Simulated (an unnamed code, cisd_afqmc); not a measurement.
System: HClF, charge 0, doublet.
wB97X-D3(BJ)/def2-SVP geometry:
```xyz
3

H     -0.5104    -0.2898    -2.5699
F     -0.1969    -0.1177    -1.0051
Cl     0.1343     0.0793     0.6833
```
Charge 0, spin multiplicity 2.

Total energies in cc-pV(D+d)Z, 15 correlated electrons, 6 frozen orbitals. Open shells are spin-unrestricted; no spin-orbit coupling. Correlated methods leave the cores frozen. No relativity. AFQMC is phaseless with a CISD trial state; ± is one standard error, without the phaseless bias. Outlying blocks are dropped, and bars are widened where a walk drifts. Over all cases where full CI ran beside it in this data, AFQMC minus full CI had a median of +0.1 mEh and passed +0.4 mEh in a tenth of the cases. The UHF reference of HClF (saddle point or complex, doublet) is spin-contaminated (<S^2> up to 0.17 over the pure value in the sets run).

| method | program | energy (Eh) | minus AFQMC/CISD (mEh) |
|---|---|---|---|
| HF | unnamed code | -559.32968 | 362.3 ± 0.2 |
| MP2 | unnamed code | -559.65229 | 39.6 ± 0.2 |
| CCSD | unnamed code | -559.68261 | 9.3 ± 0.2 |
| CCSD(T) | unnamed code | -559.69073 | 1.2 ± 0.2 |
| AFQMC/CISD | cisd_afqmc | -559.6919 ± 0.0002 | 0.0 |

The unnamed code is a first-principles code.
